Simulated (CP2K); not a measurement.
# C3H6OS (SMILES SCC1CO1) at GFN2-xTB, part 2 of 2

CP2K 2026.2. The steps go on from the part before.

### 3 The doublet anion at the same level

Input file molecule.xyz:

```xyz
11

S     -1.208200     0.247300     2.030000
C     -0.658800     0.551500     0.321500
C      0.613300    -0.192700     0.066900
C      0.916900    -0.742400    -1.250600
O      0.497400    -1.582100    -0.189900
H     -2.025900     1.307100     2.116500
H     -0.481000     1.620800     0.192500
H     -1.424800     0.225000    -0.383700
H      1.444600     0.069500     0.720000
H      0.198300    -0.619100    -2.057700
H      1.953400    -0.857900    -1.557400
```

Input file molecule.inp:

```
&global
    project molecule
    run_type ENERGY_FORCE
    print_level MEDIUM
&end global
&force_eval
    method Quickstep
    &dft
        charge -1
        multiplicity 2
        lsd T
        &qs
            method XTB
            eps_default 1.0E-10
            &xtb
                gfn_type TBLITE
                &tblite
                    method GFN2
                &end tblite
                check_atomic_charges F
            &end xtb
        &end qs
        &poisson
            periodic NONE
            poisson_solver ANALYTIC
        &end poisson
        # SCF settings
        &scf
            scf_guess ATOMIC
            eps_scf 1.0E-06
            max_scf 150
            added_mos 2
            &diagonalization
                algorithm STANDARD
            &end diagonalization
            &mixing
                method DIRECT_P_MIXING
                alpha 0.4
            &end mixing
            &smear ON
                method FERMI_DIRAC
                electronic_temperature [K] 300
            &end smear
        &end scf
        # extra output
        &print
            &moments
                periodic F
                reference COM
                max_moment 1
            &end moments
            &mo ON
                energies T
                occupation_numbers T
                ndigits 6
                &each
                    qs_scf 0
                &end each
                add_last NUMERIC
            &end mo
            &hirshfeld OFF
            &end hirshfeld
        &end print
    &end dft
    # atoms, cell and kinds
    &subsys
        # vacuum box
        &cell
            abc 16 15.2 16.2
            periodic NONE
        &end cell
        &topology
            coord_file_name molecule.xyz
            coord_file_format XYZ
            &center_coordinates
            &end center_coordinates
        &end topology
    &end subsys
    &print
        &forces ON
        &end forces
    &end print
&end force_eval
```

Command:

```sh
$ OMP_NUM_THREADS=1 cp2k.psmp molecule.inp > molecule.out
```

The program printed:

```text
CP2K| version string:                                       CP2K version 2026.2
 CP2K| Input file name                                              molecule.inp

 GLOBAL| Basis set file name                                           BASIS_SET
 GLOBAL| Potential file name                                           POTENTIAL
 GLOBAL| Coordinate file name                                       molecule.xyz
 GLOBAL| Method name                                                        CP2K
 GLOBAL| Project name                                                   molecule
 GLOBAL| Run type                                                   ENERGY_FORCE
 GLOBAL| FFT library                                                       FFTW3
 GLOBAL| Diagonalization library                                       ScaLAPACK
 GLOBAL| Global print level                                               MEDIUM
 GLOBAL| Total number of message passing processes                             1
 GLOBAL| Number of threads for this process                                    1
 GLOBAL| CPU model name                                                  UNKNOWN

 CELL| Volume [angstrom^3]:                                          3939.840000
 CELL| Vector a [angstrom]:      16.000     0.000     0.000   |a| =    16.000000
 CELL| Vector b [angstrom]:       0.000    15.200     0.000   |b| =    15.200000
 CELL| Vector c [angstrom]:       0.000     0.000    16.200   |c| =    16.200000
 CELL| Angle (b,c), alpha [degree]:                                    90.000000
 CELL| Angle (a,c), beta  [degree]:                                    90.000000
 CELL| Angle (a,b), gamma [degree]:                                    90.000000
 CELL| Numerically orthorhombic:                                             YES
 CELL| Periodicity                                                          NONE

 GENERATE|  Preliminary Number of Bonds generated:                             0
 GENERATE|  Achieved consistency in connectivity generation.

                  #####   #####        #     #   #     #       #
                 #     # #     #      #    ##### #     #   # #####  ####
                 #     # #           #       #   ###   #       #   #    #
                 #     #  #####     #        #   #  #  #   #   #   ######
                 #   # #       #   #         #   #   # #   #   #   #
                 #    #  #     #  #          #   #  #  # # #   #    #   #
                  #### #  #####  #           #   ###   ##  #   #     ###

                                   GFN2-xTB
                                 Version 0.0

 xTB| Parameter file                                             xTB1_parameters
 xTB| Basis expansion STO-NG                                                   6
 xTB| Basis expansion STO-NG for Hydrogen                                      4
 xTB| Repulsive pair potential accuracy                               0.1000E-09
 xTB| Repulsive enhancement factor                                      0.000000
 xTB| Halogen interaction potential                                            T
 xTB| Halogen interaction potential cutoff radius                         20.000
 xTB| Nonbonded interactions                                                   F
 xTB| vdW potential type:                                              DFTD3(BJ)
 xTB| D3 Dispersion: Parameter                                         dftd3.dat
 xTB| Huckel constants ks kp kd                        1.850     2.250     2.000
 xTB| Huckel constants ksp k2sh                                  2.080     2.850
 xTB| Mataga-Nishimoto exponent                                            2.000
 xTB| Repulsion potential exponent                                         1.500
 xTB| Coordination number scaling kcn(s) kcn(p) kc     0.006    -0.003    -0.005
 xTB| Electronegativity scaling                                           -0.007
 xTB| Halogen potential scaling kxr kx2                          1.300     0.440
 xTB| SCC mixer:                                                       AUTO
 xTB| tblite accuracy:                                                 1.000E+00
 xTB| tblite SCC mixer damping:                                            0.400
 xTB| tblite SCC mixer iterations:                                           250
 xTB| tblite SCC mixer memory:                                               250
 xTB| tblite SCC mixer solver:                                         GVD
 xTB| tblite SCC mixer omega0:                                         1.000E-02
 xTB| tblite SCC mixer min weight:                                     1.000E+00
 xTB| tblite SCC mixer max weight:                                     1.000E+05
 xTB| tblite SCC mixer weight factor:                                  1.000E-02

 ATOMIC KIND INFORMATION

  1. Atomic kind: S                                     Number of atoms:       1

     Orbital Basis Set                                                 S _STO-4G

       Number of orbital shell sets:                                           3
       Number of orbital shells:                                               3
       Number of primitive Cartesian functions:                               11
       Number of Cartesian basis functions:                                   10
       Number of spherical basis functions:                                    9
       Norm type:                                                              3

     AE Potential information for                                         Sulfur
       Gaussian exponent of the core charge distribution:               1.922338
       Electronic configuration (s p d ...):                       2   4   0   0

[... 119 lines left out ...]
 Number of orbital functions:                                                 31
 Number of independent orbital functions:                                     31

 SCF WAVEFUNCTION OPTIMIZATION

  Step     Update method      Time    Convergence         Total energy    Change
  ------------------------------------------------------------------------------
     1 TBLite/Diag 0.40E+00    0.0     0.51656347       -16.4494459514 -1.64E+01
     2 TBLite/Diag 0.40E+00    0.0     0.47476929       -16.7802621196 -3.31E-01
     3 TBLite/Diag 0.40E+00    0.0     0.05893334       -16.8468752889 -6.66E-02
     4 TBLite/Diag 0.40E+00    0.0     0.02396081       -16.8509449524 -4.07E-03
     5 TBLite/Diag 0.40E+00    0.0     0.01368347       -16.8516676073 -7.23E-04
     6 TBLite/Diag 0.40E+00    0.0     0.00376714       -16.8516916017 -2.40E-05
     7 TBLite/Diag 0.40E+00    0.0     0.00167873       -16.8517101741 -1.86E-05
     8 TBLite/Diag 0.40E+00    0.0     0.00187876       -16.8517123729 -2.20E-06
     9 TBLite/Diag 0.40E+00    0.0     0.00046437       -16.8517128339 -4.61E-07
    10 TBLite/Diag 0.40E+00    0.0     0.00019874       -16.8517128617 -2.77E-08
    11 TBLite/Diag 0.40E+00    0.0     0.00009072       -16.8517128776 -1.59E-08
    12 TBLite/Diag 0.40E+00    0.0     0.00000617       -16.8517128777 -9.18E-11
    13 TBLite/Diag 0.40E+00    0.0     0.00001110       -16.8517128778 -1.37E-10
    14 TBLite/Diag 0.40E+00    0.0     0.00000333       -16.8517128779 -2.02E-11
    15 TBLite/Diag 0.40E+00    0.0     0.00000035       -16.8517128779  1.92E-13

  *** SCF run converged in    15 steps ***

  Core Hamiltonian energy:                                    -17.12395284097618
  Repulsive potential energy:                                   0.15207698619939
  Electrostatic energy:                                         0.13155062917658
  Self-consistent dispersion energy:                           -0.00704132550426
  Non-self consistent dispersion energy:                        0.00000099123679
  Correction for halogen bonding:                               0.00000000000000
  Electronic entropic energy:                                  -0.00000380587562
  Fermi energy:                                                 0.01737859387029

  Total energy:                                               -16.85171287785375
  Total energy (extrapolated to T->0):                        -16.85171097491594

 MULLIKEN POPULATION ANALYSIS

 # Atom  Element  Kind  Atomic population (alpha,beta)   Net charge  Spin moment
      1   S          1           3.768587     3.034100    -0.802687     0.734486
      2   C          2           2.104498     1.882022     0.013480     0.222477
      3   C          2           1.937525     1.933911     0.128564     0.003614
[... 7 lines of this table left out ...]
     11   H          4           0.504453     0.505437    -0.009890    -0.000984
 # Total charge and spin        15.999788    15.000212    -1.000000

 TB_DIPOLE| Dipole type                                             non-periodic
 TB_DIPOLE| Ref. Point [Bohr]      14.75331777      13.90124174      16.31449780
 TB_DIPOLE| Moment [a.u.]           1.15834428       0.14592346      -1.70119881
 TB_DIPOLE| Moment [Debye]          2.94421721       0.37090041      -4.32401566
 TB_DIPOLE| Derivative [a.u.]       0.00000000       0.00000000       0.00000000

 MO| ALPHA EIGENVALUES AND OCCUPATION NUMBERS
 MO|
 MO|  Index      Eigenvalue [a.u.]        Eigenvalue [eV]             Occupation
 MO|      1              -0.559598             -15.227448               1.000000
 MO|      2              -0.480423             -13.072982               1.000000
 MO|      3              -0.479378             -13.044550               1.000000
[... 27 lines of this table left out ...]
 MO|     31               0.725576              19.743917               0.000000
 MO| Sum:                                                              15.999788
 MO| E(Fermi):            0.017379 a.u.          0.472896 eV

 MO| BETA EIGENVALUES AND OCCUPATION NUMBERS
 MO|
 MO|  Index      Eigenvalue [a.u.]        Eigenvalue [eV]             Occupation
 MO|      1              -0.558851             -15.207123               1.000000
 MO|      2              -0.479525             -13.048546               1.000000
 MO|      3              -0.462927             -12.596888               1.000000
[... 13 lines of this table left out ...]
 MO|     17               0.059932               1.630844               0.000000
 MO| Sum:                                                              15.000212
 MO| E(Fermi):            0.017379 a.u.          0.472896 eV

 ENERGY| Total FORCE_EVAL ( QS ) energy [hartree]            -16.851712877853750

 FORCES| Atomic forces [hartree/bohr]
 FORCES|   Atom     x               y               z               |f|
 FORCES|      1 -1.40374766E-02 -4.28730631E-02  1.02227644E-01   1.11739167E-01
 FORCES|      2  2.04164629E-02  2.07629598E-02 -6.05244396E-02   6.71650225E-02
 FORCES|      3 -1.71310539E-02  3.10881573E-03  7.31381366E-03   1.88846396E-02
[... 8 lines of this table left out ...]
 FORCES| Sum    -2.54001464E-16 -1.62630326E-16  9.32413868E-18
 FORCES| Total atomic force                                       3.01748747E-16

 MEMORY| Estimated peak process memory [MiB]                                 140

 -------------------------------------------------------------------------------
 ----                             MULTIGRID INFO                            ----
 -------------------------------------------------------------------------------
 total grid count     :           930              cutoff [a.u.]            1.00

 -------------------------------------------------------------------------------
 -                                                                             -
 -                                T I M I N G                                  -
 -                                                                             -
 -------------------------------------------------------------------------------
 SUBROUTINE                       CALLS  ASD         SELF TIME        TOTAL TIME
                                MAXIMUM       AVERAGE  MAXIMUM  AVERAGE  MAXIMUM
 CP2K                                 1  1.0    0.003    0.003    0.072    0.072
 qs_forces                            1  2.0    0.000    0.000    0.063    0.063
 qs_energies                          1  3.0    0.000    0.000    0.060    0.060
 scf_env_do_scf                       1  4.0    0.000    0.000    0.054    0.054
 scf_env_do_scf_inner_loop           15  5.0    0.006    0.006    0.054    0.054
 qs_scf_new_mos                      15  6.0    0.000    0.000    0.036    0.036
 cp_dbcsr_plus_fm_fm_t               34  7.9    0.000    0.000    0.021    0.021
 calculate_dm_sparse                 32  7.0    0.000    0.000    0.020    0.020
 dbcsr_multiply_generic              34  8.9    0.001    0.001    0.016    0.016
 rebuild_ks_matrix                   16  6.8    0.000    0.000    0.010    0.010
 build_tblite_ks_matrix              16  7.8    0.009    0.009    0.010    0.010
 qs_ks_update_qs_env                 15  6.0    0.000    0.000    0.009    0.009
 copy_dbcsr_to_fm                    60  7.4    0.000    0.000    0.008    0.008
 make_m2s                            68  9.9    0.000    0.000    0.008    0.008
 dbcsr_complete_redistribute        127  9.2    0.004    0.004    0.007    0.007
 -------------------------------------------------------------------------------

 -------------------------------------------------------------------------------
```

Run time: 0.32 s. Hardware: 1 thread of Arm Neoverse V1, shared host.

### 4 Summary of results

What follows sums up all 2 parts.

At GFN2-xTB:

| quantity | value |
| --- | --- |
| singlet C3H6OS: total energy | -16.75150 Eh |
| singlet C3H6OS: dipole moment (from atomic charges alone) | 3.35 D |
| singlet C3H6OS: HOMO energy | -10.24 eV |
| singlet C3H6OS: LUMO energy | -5.75 eV |
| singlet C3H6OS: HOMO–LUMO gap | 4.50 eV |
| singlet C3H6OS: largest force on an atom | 1.139 eV/Å |
| doublet anion: total energy | -16.85171 Eh |
| doublet anion: HOMO energy (highest over α and β) | 0.25 eV |
| doublet anion: LUMO energy (lowest over α and β) | 0.69 eV |
| doublet anion: largest force on an atom | 5.746 eV/Å |
| vertical electron affinity (to the doublet anion) | 2.727 eV |

**Reading.** At fixed nuclei the extra electron is bound by 2.73 eV (263 kJ/mol). The largest force (singlet C3H6OS) is 1.14 eV/Å: the shape isn't a stationary point for this species at this level. A minimal valence basis can't be trusted even for the sign of an electron affinity. xTB total energies overstate such differences by several eV unless an empirical shift is taken off; none is applied here. The dipole (singlet C3H6OS) comes from point charges on the atoms alone, without atomic dipoles, so it is partial. The HOMO (doublet anion) lies at positive energy, 0.25 eV: the electron is unbound at this level or held by a compact basis; values depend on the basis.
